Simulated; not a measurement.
C3H5F3, SMILES `CC(F)C(F)F`. The species carries charge 0 and has multiplicity 1.

```xyz
11

C    -0.550   -1.165   -0.085
C    -0.375    0.299   -0.379
F    -1.490    1.006    0.037
C     0.823    0.922    0.315
F     1.958    0.411   -0.225
F     0.827    0.629    1.634
H    -0.693   -1.325    0.983
H    -1.418   -1.547   -0.623
H     0.333   -1.719   -0.410
H    -0.255    0.479   -1.453
H     0.840    2.011    0.207
```

List the harmonic frequencies (cm⁻¹, unscaled) at PBE0-D4/def2-TZVP. (Best estimate.)

The program gave: 88, 214, 246, 253, 388, 459, 573, 680, 861, 959, 1030, 1126, 1145, 1160, 1209, 1335, 1367, 1394, 1408, 1429, 1481, 1494, 3067, 3072, 3091, 3154, 3163.

Is this a minimum?

Yes, all 27 modes are real.

Give the ideal-gas thermochemistry at 298.15 K and 1 bar (rigid rotor, harmonic oscillator; point group C1, symmetry number 1).

Zero-point energy 214.4 kJ/mol; H(298) − E = 233.3 kJ/mol; entropy 329.8 J/(mol·K), of which translation 166.0, rotation 111.6, vibration 52.1; G(298) − E = 134.9 kJ/mol. Modes under 100 cm⁻¹ are hindered rotations or soft bends, so the harmonic entropy is rough.

Rotational constants (cm⁻¹)?

0.1638, 0.09142, 0.0816.

Wall times of runs on this molecule (11 atoms): PBE0-D4/def2-TZVP relaxation, 23 s; PBE0-D4/def2-TZVP vibrational analysis, 3.2 min. They ran on 4 threads of Arm Neoverse V1. The hosts were shared with other jobs. The program was a development build.
